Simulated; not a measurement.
**fcc Al: surface energy of the (100) face by level of theory**

No measured value is used here. The LDA slab has eight atomic layers, the PBE and PBEsol slabs six, so small differences between levels may partly come from slab thickness.

```json
[
 {"level (code)": "LDA", "value (J/m²)": "[?]"},
 {"level (code)": "PBE", "value (J/m²)": "0.93"},
 {"level (code)": "PBEsol", "value (J/m²)": "1.08"}
]
```

### Question
Some entries are withheld; supply them.

### Answer

- LDA, value (J/m²): 1.10

Computed faces are unreconstructed. Each level is taken at its own relaxed cell. The program's density-functional and Hartree–Fock values are scalar-relativistic unless marked +SOC, with PAW data made under PBE.
